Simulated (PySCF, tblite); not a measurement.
# N2H5+: deprotonation, part 3 of 3

tblite 0.8.0 and PySCF 2.14.0. Atoms count from 0.

## 22. Single point (N2H5+): wavefunction

Geometry: PBE0-D3(BJ)/ma-def2-SVP.

What the job is given:

```
{"job": {"kind": "sp", "xc": "CCSD(T)", "basis": "ma-def2-TZVP", "grid": 2}, "charge": 1, "multiplicity": 1}
N      0.846432    -0.028585     0.235177
N     -0.543466     0.103202     0.007186
H      1.366653     0.476669    -0.482456
H      1.107481    -1.014885     0.234995
H     -1.056579    -0.362535     0.770839
H     -0.802994     1.099238     0.069711
H     -0.910861    -0.263296    -0.889608
```

With the program's defaults for keys left out, this is: wavefunction single point, frozen core, gas phase.

The log of the run:

```text
final grid: 48848 points
cycle   1  E = -111.4995050867  dE =  5.064e-01  |g| = 5.236e-01  |ddm| = 1.564e+00
cycle   2  E = -111.5601763924  dE = -6.067e-02  |g| = 2.796e-01  |ddm| = 4.483e-01
cycle   3  E = -111.5738607699  dE = -1.368e-02  |g| = 3.552e-02  |ddm| = 1.277e-01
cycle   4  E = -111.5743103523  dE = -4.496e-04  |g| = 8.392e-03  |ddm| = 4.147e-02
cycle   5  E = -111.5743395961  dE = -2.924e-05  |g| = 3.472e-03  |ddm| = 8.825e-03
cycle   6  E = -111.5743445207  dE = -4.925e-06  |g| = 1.054e-03  |ddm| = 3.306e-03
cycle   7  E = -111.5743451904  dE = -6.697e-07  |g| = 2.469e-04  |ddm| = 1.701e-03
cycle   8  E = -111.5743452311  dE = -4.071e-08  |g| = 4.181e-05  |ddm| = 4.224e-04
cycle   9  E = -111.5743452323  dE = -1.151e-09  |g| = 7.960e-06  |ddm| = 9.850e-05
converged SCF energy = -111.5743452323
E(HF, exact integrals) = -111.5743520336
E(MP2) = -111.9931764933
E(CCSD) = -112.0162284182
E(CCSD(T)) = -112.0305134699
T1 diagnostic = 0.0072
```

Run time: 22 s. Hardware: 1 thread of Arm Neoverse V1, shared host; peak memory 0.77 GiB.

## 23. Single point (N₂H₄, NN): wavefunction

Geometry: PBE0-D3(BJ)/ma-def2-SVP.

What the job is given:

```
{"job": {"kind": "sp", "xc": "CCSD(T)", "basis": "ma-def2-TZVP", "grid": 2}, "charge": 0, "multiplicity": 1}
N      0.588540    -0.131515     0.425752
N     -0.491527     0.178667    -0.408243
H      1.490788     0.200830     0.087550
H      0.634114    -1.134676     0.578018
H     -0.885053     1.078262    -0.147690
H     -0.267106     0.184791    -1.402685
```

Level: wavefunction single point, frozen core, gas phase.

The log of the run:

```text
final grid: 43472 points
cycle   1  E = -111.2051906714  dE =  7.087e-02  |g| = 2.880e-01  |ddm| = 1.593e+00
cycle   2  E = -111.2251676004  dE = -1.998e-02  |g| = 6.300e-02  |ddm| = 4.118e-01
cycle   3  E = -111.2262527296  dE = -1.085e-03  |g| = 1.711e-02  |ddm| = 6.310e-02
cycle   4  E = -111.2263861669  dE = -1.334e-04  |g| = 6.170e-03  |ddm| = 2.489e-02
cycle   5  E = -111.2264017532  dE = -1.559e-05  |g| = 2.052e-03  |ddm| = 7.406e-03
cycle   6  E = -111.2264048404  dE = -3.087e-06  |g| = 6.169e-04  |ddm| = 6.530e-03
cycle   7  E = -111.2264052309  dE = -3.905e-07  |g| = 1.090e-04  |ddm| = 2.390e-03
cycle   8  E = -111.2264052411  dE = -1.026e-08  |g| = 1.752e-05  |ddm| = 3.993e-04
cycle   9  E = -111.2264052414  dE = -2.439e-10  |g| = 2.921e-06  |ddm| = 1.961e-04
converged SCF energy = -111.2264052414
E(HF, exact integrals) = -111.2264287482
E(MP2) = -111.6536446655
E(CCSD) = -111.6728126284
E(CCSD(T)) = -111.6881794804
T1 diagnostic = 0.0087
```

It took 17 s on 1 thread of Arm Neoverse V1, shared host; peak memory 0.72 GiB.

## 24. Single point (N2H4, [NH-][NH3+]): wavefunction

Geometry: PBE0-D3(BJ)/ma-def2-SVP.

What the job is given:

```
{"job": {"kind": "sp", "xc": "CCSD(T)", "basis": "ma-def2-TZVP", "grid": 2}, "charge": 0, "multiplicity": 1}
N      0.873967     0.030079     0.274222
N     -0.528288     0.068308     0.041935
H      1.118658    -0.953612     0.116707
H     -1.138088    -0.488554     0.675413
H     -0.815249     1.039188     0.194851
H     -0.864951    -0.157532    -0.916793
```

Level: wavefunction single point, frozen core, gas phase.

The log of the run:

```text
final grid: 43472 points
cycle   1  E = -111.0692621365  dE =  1.393e-01  |g| = 5.604e-01  |ddm| = 1.555e+00
cycle   2  E = -111.1250139808  dE = -5.575e-02  |g| = 3.504e-01  |ddm| = 7.646e-01
cycle   3  E = -111.1486805896  dE = -2.367e-02  |g| = 3.953e-02  |ddm| = 2.265e-01
cycle   4  E = -111.1492961101  dE = -6.155e-04  |g| = 1.109e-02  |ddm| = 5.645e-02
cycle   5  E = -111.1493666493  dE = -7.054e-05  |g| = 4.581e-03  |ddm| = 1.877e-02
cycle   6  E = -111.1493756843  dE = -9.035e-06  |g| = 1.439e-03  |ddm| = 6.311e-03
cycle   7  E = -111.1493770721  dE = -1.388e-06  |g| = 3.560e-04  |ddm| = 3.520e-03
cycle   8  E = -111.1493771662  dE = -9.407e-08  |g| = 7.419e-05  |ddm| = 1.210e-03
cycle   9  E = -111.1493771710  dE = -4.782e-09  |g| = 2.469e-05  |ddm| = 2.765e-04
converged SCF energy = -111.1493771710
E(HF, exact integrals) = -111.1493955054
E(MP2) = -111.5808141781
E(CCSD) = -111.5995411646
E(CCSD(T)) = -111.6160807866
T1 diagnostic = 0.0114
```

Run time: 18 s. Hardware: 1 thread of Arm Neoverse V1, shared host; peak memory 0.69 GiB.

## 25. Deprotonation: CCSD(T)/ma-def2-TZVP

This step combines the energies above: geometries from PBE0-D3(BJ)/ma-def2-SVP, zero-point and thermal terms from PBE0-D3(BJ)/ma-def2-SVP.

What the job is given:

```
{"job": {"kind": "ac", "geom": {"xc": "PBE0", "basis": "ma-def2-SVP", "d3": "d3bj", "grid": 1}, "hess": 1, "level": {"xc": "CCSD(T)", "basis": "ma-def2-TZVP"}}, "charge": 1, "multiplicity": 1}
N      0.846432    -0.028585     0.235177
N     -0.543466     0.103202     0.007186
H      1.366653     0.476669    -0.482456
H      1.107481    -1.014885     0.234995
H     -1.056579    -0.362535     0.770839
H     -0.802994     1.099238     0.069711
H     -0.910861    -0.263296    -0.889608
```

Output (the driver's rows laid out field by field):

```text
deprotonation site by site, CCSD(T)/ma-def2-TZVP // PBE0-D3(BJ)/ma-def2-SVP

row 1
  formula                 H4N2
  charge                  0
  multiplicity            1
  smiles                  NN
  kept                    yes
  pieces                  1
  point_group             C2
  atom                    1
  element                 N
  electronic              898.8
  enthalpy                866.56
  free_energy             837.06
  share_gas               1.0

row 2
  formula                 H4N2
  charge                  0
  multiplicity            1
  smiles                  [NH-][NH3+]
  kept                    yes
  pieces                  1
  point_group             Cs
  atom                    0
  element                 N
  electronic              1088.09
  enthalpy                1052.51
  free_energy             1021.06
  share_gas               5.816e-33
```

It took 57 s on 1 thread of Arm Neoverse V1, shared host; peak memory 0.69 GiB.

Energy needed to remove a proton (kJ/mol, gas phase, 298 K for the thermal columns):

```
site      product  electronic  enthalpy  free energy
  N1           NN       898.8     866.6        837.1
  N0  [NH-][NH3+]      1088.1    1052.5       1021.1
```

## 26. Single point (N2H5+): wavefunction

Geometry: PBE0-D3(BJ)/ma-def2-SVP.

What the job is given:

```
{"job": {"kind": "sp", "xc": "MP2", "basis": "ma-def2-TZVP", "grid": 2}, "charge": 1, "multiplicity": 1}
N      0.846432    -0.028585     0.235177
N     -0.543466     0.103202     0.007186
H      1.366653     0.476669    -0.482456
H      1.107481    -1.014885     0.234995
H     -1.056579    -0.362535     0.770839
H     -0.802994     1.099238     0.069711
H     -0.910861    -0.263296    -0.889608
```

With the program's defaults for keys left out, this is: wavefunction single point, frozen core, gas phase.

The log of the run:

```text
final grid: 48848 points
cycle   1  E = -111.4995050867  dE =  5.064e-01  |g| = 5.236e-01  |ddm| = 1.564e+00
cycle   2  E = -111.5601763924  dE = -6.067e-02  |g| = 2.796e-01  |ddm| = 4.483e-01
cycle   3  E = -111.5738607699  dE = -1.368e-02  |g| = 3.552e-02  |ddm| = 1.277e-01
cycle   4  E = -111.5743103523  dE = -4.496e-04  |g| = 8.392e-03  |ddm| = 4.147e-02
cycle   5  E = -111.5743395961  dE = -2.924e-05  |g| = 3.472e-03  |ddm| = 8.825e-03
cycle   6  E = -111.5743445207  dE = -4.925e-06  |g| = 1.054e-03  |ddm| = 3.306e-03
cycle   7  E = -111.5743451904  dE = -6.697e-07  |g| = 2.469e-04  |ddm| = 1.701e-03
cycle   8  E = -111.5743452311  dE = -4.071e-08  |g| = 4.181e-05  |ddm| = 4.224e-04
cycle   9  E = -111.5743452323  dE = -1.151e-09  |g| = 7.960e-06  |ddm| = 9.850e-05
converged SCF energy = -111.5743452323
E(HF, exact integrals) = -111.5743520336
E(MP2) = -111.9931764403
```

It took 1.4 s on 1 thread of Arm Neoverse V1, shared host.

## 27. Single point (N2H4, NN): wavefunction

Geometry: PBE0-D3(BJ)/ma-def2-SVP.

What the job is given:

```
{"job": {"kind": "sp", "xc": "MP2", "basis": "ma-def2-TZVP", "grid": 2}, "charge": 0, "multiplicity": 1}
N      0.588540    -0.131515     0.425752
N     -0.491527     0.178667    -0.408243
H      1.490788     0.200830     0.087550
H      0.634114    -1.134676     0.578018
H     -0.885053     1.078262    -0.147690
H     -0.267106     0.184791    -1.402685
```

Level: wavefunction single point, frozen core, gas phase.

The log of the run:

```text
final grid: 43472 points
cycle   1  E = -111.2051906714  dE =  7.087e-02  |g| = 2.880e-01  |ddm| = 1.593e+00
cycle   2  E = -111.2251676004  dE = -1.998e-02  |g| = 6.300e-02  |ddm| = 4.118e-01
cycle   3  E = -111.2262527296  dE = -1.085e-03  |g| = 1.711e-02  |ddm| = 6.310e-02
cycle   4  E = -111.2263861669  dE = -1.334e-04  |g| = 6.170e-03  |ddm| = 2.489e-02
cycle   5  E = -111.2264017532  dE = -1.559e-05  |g| = 2.052e-03  |ddm| = 7.406e-03
cycle   6  E = -111.2264048404  dE = -3.087e-06  |g| = 6.169e-04  |ddm| = 6.530e-03
cycle   7  E = -111.2264052309  dE = -3.905e-07  |g| = 1.090e-04  |ddm| = 2.390e-03
cycle   8  E = -111.2264052411  dE = -1.026e-08  |g| = 1.752e-05  |ddm| = 3.993e-04
cycle   9  E = -111.2264052414  dE = -2.439e-10  |g| = 2.921e-06  |ddm| = 1.961e-04
converged SCF energy = -111.2264052414
E(HF, exact integrals) = -111.2264287482
E(MP2) = -111.6536446319
```

Wall time 1.1 s (1 thread of Arm Neoverse V1, shared host).

## 28. Single point (N₂H₄, [NH-][NH3+]): wavefunction

Geometry: PBE0-D3(BJ)/ma-def2-SVP.

What the job is given:

```
{"job": {"kind": "sp", "xc": "MP2", "basis": "ma-def2-TZVP", "grid": 2}, "charge": 0, "multiplicity": 1}
N      0.873967     0.030079     0.274222
N     -0.528288     0.068308     0.041935
H      1.118658    -0.953612     0.116707
H     -1.138088    -0.488554     0.675413
H     -0.815249     1.039188     0.194851
H     -0.864951    -0.157532    -0.916793
```

With the program's defaults for keys left out, this is: wavefunction single point, frozen core, gas phase.

The log of the run:

```text
final grid: 43472 points
cycle   1  E = -111.0692621365  dE =  1.393e-01  |g| = 5.604e-01  |ddm| = 1.555e+00
cycle   2  E = -111.1250139808  dE = -5.575e-02  |g| = 3.504e-01  |ddm| = 7.646e-01
cycle   3  E = -111.1486805896  dE = -2.367e-02  |g| = 3.953e-02  |ddm| = 2.265e-01
cycle   4  E = -111.1492961101  dE = -6.155e-04  |g| = 1.109e-02  |ddm| = 5.645e-02
cycle   5  E = -111.1493666493  dE = -7.054e-05  |g| = 4.581e-03  |ddm| = 1.877e-02
cycle   6  E = -111.1493756843  dE = -9.035e-06  |g| = 1.439e-03  |ddm| = 6.311e-03
cycle   7  E = -111.1493770721  dE = -1.388e-06  |g| = 3.560e-04  |ddm| = 3.520e-03
cycle   8  E = -111.1493771662  dE = -9.407e-08  |g| = 7.419e-05  |ddm| = 1.210e-03
cycle   9  E = -111.1493771710  dE = -4.782e-09  |g| = 2.469e-05  |ddm| = 2.765e-04
converged SCF energy = -111.1493771710
E(HF, exact integrals) = -111.1493955054
E(MP2) = -111.5808142448
```

Wall time 1.2 s (1 thread of Arm Neoverse V1, shared host).

## 29. Deprotonation: MP2/ma-def2-TZVP

This step combines the energies above: geometries from PBE0-D3(BJ)/ma-def2-SVP, zero-point and thermal terms from PBE0-D3(BJ)/ma-def2-SVP.

What the job is given:

```
{"job": {"kind": "ac", "geom": {"xc": "PBE0", "basis": "ma-def2-SVP", "d3": "d3bj", "grid": 1}, "hess": 1, "level": {"xc": "MP2", "basis": "ma-def2-TZVP"}}, "charge": 1, "multiplicity": 1}
N      0.846432    -0.028585     0.235177
N     -0.543466     0.103202     0.007186
H      1.366653     0.476669    -0.482456
H      1.107481    -1.014885     0.234995
H     -1.056579    -0.362535     0.770839
H     -0.802994     1.099238     0.069711
H     -0.910861    -0.263296    -0.889608
```

Output (the driver's rows laid out field by field):

```text
deprotonation site by site, MP2/ma-def2-TZVP // PBE0-D3(BJ)/ma-def2-SVP

row 1
  formula                 H4N2
  charge                  0
  multiplicity            1
  smiles                  NN
  kept                    yes
  pieces                  1
  point_group             C2
  atom                    1
  element                 N
  electronic              891.44
  enthalpy                859.21
  free_energy             829.7
  share_gas               1.0

row 2
  formula                 H4N2
  charge                  0
  multiplicity            1
  smiles                  [NH-][NH3+]
  kept                    yes
  pieces                  1
  point_group             Cs
  atom                    0
  element                 N
  electronic              1082.66
  enthalpy                1047.08
  free_energy             1015.63
  share_gas               2.67e-33
```

Run time: 3.8 s. Hardware: 1 thread of Arm Neoverse V1, shared host.

Energy needed to remove a proton (kJ/mol, gas phase, 298 K for the thermal columns):

```
site      product  electronic  enthalpy  free energy
  N1           NN       891.4     859.2        829.7
  N0  [NH-][NH3+]      1082.7    1047.1       1015.6
```

## 30. Single point (N₂H₅+): HF/ma-def2-TZVP

Geometry: PBE0-D3(BJ)/ma-def2-SVP.

What the job is given:

```
{"job": {"kind": "sp", "xc": "HF", "basis": "ma-def2-TZVP", "grid": 2}, "charge": 1, "multiplicity": 1}
N      0.846432    -0.028585     0.235177
N     -0.543466     0.103202     0.007186
H      1.366653     0.476669    -0.482456
H      1.107481    -1.014885     0.234995
H     -1.056579    -0.362535     0.770839
H     -0.802994     1.099238     0.069711
H     -0.910861    -0.263296    -0.889608
```

The log of the run:

```text
final grid: 48848 points
cycle   1  E = -111.4995050867  dE =  5.064e-01  |g| = 5.236e-01  |ddm| = 1.564e+00
cycle   2  E = -111.5601763924  dE = -6.067e-02  |g| = 2.796e-01  |ddm| = 4.483e-01
cycle   3  E = -111.5738607699  dE = -1.368e-02  |g| = 3.552e-02  |ddm| = 1.277e-01
cycle   4  E = -111.5743103523  dE = -4.496e-04  |g| = 8.392e-03  |ddm| = 4.147e-02
cycle   5  E = -111.5743395961  dE = -2.924e-05  |g| = 3.472e-03  |ddm| = 8.825e-03
cycle   6  E = -111.5743445207  dE = -4.925e-06  |g| = 1.054e-03  |ddm| = 3.306e-03
cycle   7  E = -111.5743451904  dE = -6.697e-07  |g| = 2.469e-04  |ddm| = 1.701e-03
cycle   8  E = -111.5743452311  dE = -4.071e-08  |g| = 4.181e-05  |ddm| = 4.224e-04
cycle   9  E = -111.5743452323  dE = -1.151e-09  |g| = 7.960e-06  |ddm| = 9.850e-05
converged SCF energy = -111.5743452323
```

Run time: 0.3 s. Hardware: 1 thread of Arm Neoverse V1, shared host.

## 31. Single point (N2H4, NN): HF/ma-def2-TZVP

Geometry: PBE0-D3(BJ)/ma-def2-SVP.

What the job is given:

```
{"job": {"kind": "sp", "xc": "HF", "basis": "ma-def2-TZVP", "grid": 2}, "charge": 0, "multiplicity": 1}
N      0.588540    -0.131515     0.425752
N     -0.491527     0.178667    -0.408243
H      1.490788     0.200830     0.087550
H      0.634114    -1.134676     0.578018
H     -0.885053     1.078262    -0.147690
H     -0.267106     0.184791    -1.402685
```

The log of the run:

```text
final grid: 43472 points
cycle   1  E = -111.2051906714  dE =  7.087e-02  |g| = 2.880e-01  |ddm| = 1.593e+00
cycle   2  E = -111.2251676004  dE = -1.998e-02  |g| = 6.300e-02  |ddm| = 4.118e-01
cycle   3  E = -111.2262527296  dE = -1.085e-03  |g| = 1.711e-02  |ddm| = 6.310e-02
cycle   4  E = -111.2263861669  dE = -1.334e-04  |g| = 6.170e-03  |ddm| = 2.489e-02
cycle   5  E = -111.2264017532  dE = -1.559e-05  |g| = 2.052e-03  |ddm| = 7.406e-03
cycle   6  E = -111.2264048404  dE = -3.087e-06  |g| = 6.169e-04  |ddm| = 6.530e-03
cycle   7  E = -111.2264052309  dE = -3.905e-07  |g| = 1.090e-04  |ddm| = 2.390e-03
cycle   8  E = -111.2264052411  dE = -1.026e-08  |g| = 1.752e-05  |ddm| = 3.993e-04
cycle   9  E = -111.2264052414  dE = -2.439e-10  |g| = 2.921e-06  |ddm| = 1.961e-04
converged SCF energy = -111.2264052414
```

Run time: 0.25 s. Hardware: 1 thread of Arm Neoverse V1, shared host.

## 32. Single point (N₂H₄, [NH-][NH3+]): HF/ma-def2-TZVP

Geometry: PBE0-D3(BJ)/ma-def2-SVP.

What the job is given:

```
{"job": {"kind": "sp", "xc": "HF", "basis": "ma-def2-TZVP", "grid": 2}, "charge": 0, "multiplicity": 1}
N      0.873967     0.030079     0.274222
N     -0.528288     0.068308     0.041935
H      1.118658    -0.953612     0.116707
H     -1.138088    -0.488554     0.675413
H     -0.815249     1.039188     0.194851
H     -0.864951    -0.157532    -0.916793
```

The log of the run:

```text
final grid: 43472 points
cycle   1  E = -111.0692621365  dE =  1.393e-01  |g| = 5.604e-01  |ddm| = 1.555e+00
cycle   2  E = -111.1250139808  dE = -5.575e-02  |g| = 3.504e-01  |ddm| = 7.646e-01
cycle   3  E = -111.1486805896  dE = -2.367e-02  |g| = 3.953e-02  |ddm| = 2.265e-01
cycle   4  E = -111.1492961101  dE = -6.155e-04  |g| = 1.109e-02  |ddm| = 5.645e-02
cycle   5  E = -111.1493666493  dE = -7.054e-05  |g| = 4.581e-03  |ddm| = 1.877e-02
cycle   6  E = -111.1493756843  dE = -9.035e-06  |g| = 1.439e-03  |ddm| = 6.311e-03
cycle   7  E = -111.1493770721  dE = -1.388e-06  |g| = 3.560e-04  |ddm| = 3.520e-03
cycle   8  E = -111.1493771662  dE = -9.407e-08  |g| = 7.419e-05  |ddm| = 1.210e-03
cycle   9  E = -111.1493771710  dE = -4.782e-09  |g| = 2.469e-05  |ddm| = 2.765e-04
converged SCF energy = -111.1493771710
```

It took 0.25 s on 1 thread of Arm Neoverse V1, shared host.

## 33. Deprotonation: HF/ma-def2-TZVP

This step combines the energies above: geometries from PBE0-D3(BJ)/ma-def2-SVP, zero-point and thermal terms from PBE0-D3(BJ)/ma-def2-SVP.

What the job is given:

```
{"job": {"kind": "ac", "geom": {"xc": "PBE0", "basis": "ma-def2-SVP", "d3": "d3bj", "grid": 1}, "hess": 1, "level": {"xc": "HF", "basis": "ma-def2-TZVP"}}, "charge": 1, "multiplicity": 1}
N      0.846432    -0.028585     0.235177
N     -0.543466     0.103202     0.007186
H      1.366653     0.476669    -0.482456
H      1.107481    -1.014885     0.234995
H     -1.056579    -0.362535     0.770839
H     -0.802994     1.099238     0.069711
H     -0.910861    -0.263296    -0.889608
```

Output (the driver's rows laid out field by field):

```text
deprotonation site by site, HF/ma-def2-TZVP // PBE0-D3(BJ)/ma-def2-SVP

row 1
  formula                 H4N2
  charge                  0
  multiplicity            1
  smiles                  NN
  kept                    yes
  pieces                  1
  point_group             C2
  atom                    1
  element                 N
  electronic              913.52
  enthalpy                881.28
  free_energy             851.78
  share_gas               1.0

row 2
  formula                 H4N2
  charge                  0
  multiplicity            1
  smiles                  [NH-][NH3+]
  kept                    yes
  pieces                  1
  point_group             Cs
  atom                    0
  element                 N
  electronic              1115.75
  enthalpy                1080.17
  free_energy             1048.72
  share_gas               3.145e-35
```

Wall time 0.91 s (1 thread of Arm Neoverse V1, shared host).

Energy needed to remove a proton (kJ/mol, gas phase, 298 K for the thermal columns):

```
site      product  electronic  enthalpy  free energy
  N1           NN       913.5     881.3        851.8
  N0  [NH-][NH3+]      1115.8    1080.2       1048.7
```

## 34. Results

The summary covers parts 1 to 3.

| quantity | value |
| --- | --- |
| strongest single infrared mode (GFN2-xTB) | 884 cm⁻¹, 282 km/mol |
| zero-point energy (GFN2-xTB) | 39.0 kcal/mol |
| point group | Cs |
| rotational constants (main isotopes) | 111.17, 23.34, 22.31 GHz |
| ΔH of deprotonation, N1 (PBE0-D3(BJ)/ma-def2-TZVP) | 868.9 kJ/mol |
| ΔH of deprotonation, N0 (PBE0-D3(BJ)/ma-def2-TZVP) | 1054.4 kJ/mol |
| ΔH of deprotonation, N1 (CCSD(T)/ma-def2-TZVP) | 866.6 kJ/mol |
| ΔH of deprotonation, N0 (CCSD(T)/ma-def2-TZVP) | 1052.5 kJ/mol |
| ΔH of deprotonation, N1 (MP2/ma-def2-TZVP) | 859.2 kJ/mol |
| ΔH of deprotonation, N0 (MP2/ma-def2-TZVP) | 1047.1 kJ/mol |
| ΔH of deprotonation, N1 (HF/ma-def2-TZVP) | 881.3 kJ/mol |
| ΔH of deprotonation, N0 (HF/ma-def2-TZVP) | 1080.2 kJ/mol |

What this shows: All 15 modes are real, so the xTB geometry is a minimum. The strongest single mode, at 884 cm⁻¹, is carried by H3, H2, N0. GFN2-xTB is a fitted tight-binding method: band positions and strengths are rough. Its intensities can rank the bands wrongly. The optimisation took 3 steps and gained 0.020 eV; among the close pairs (by a distance rule), N0–N1 changed most, from 1.428 to 1.415 Å (PBE0/ma-def2-SVP). By nearest atom (PBE0/ma-def2-TZVP), the HOMO sits on N0 72 %; H2, H3 about 8 % each and the LUMO on H6 30 %; H4, H5 about 23 % each. At PBE0-D3(BJ)/ma-def2-TZVP the ΔH of deprotonation runs from 868.9 kJ/mol (N1) to 1054.4 kJ/mol (N0). At CCSD(T)/ma-def2-TZVP the ΔH of deprotonation runs from 866.6 kJ/mol (N1) to 1052.5 kJ/mol (N0). At MP2/ma-def2-TZVP the ΔH of deprotonation runs from 859.2 kJ/mol (N1) to 1047.1 kJ/mol (N0). At HF/ma-def2-TZVP the ΔH of deprotonation runs from 881.3 kJ/mol (N1) to 1080.2 kJ/mol (N0).
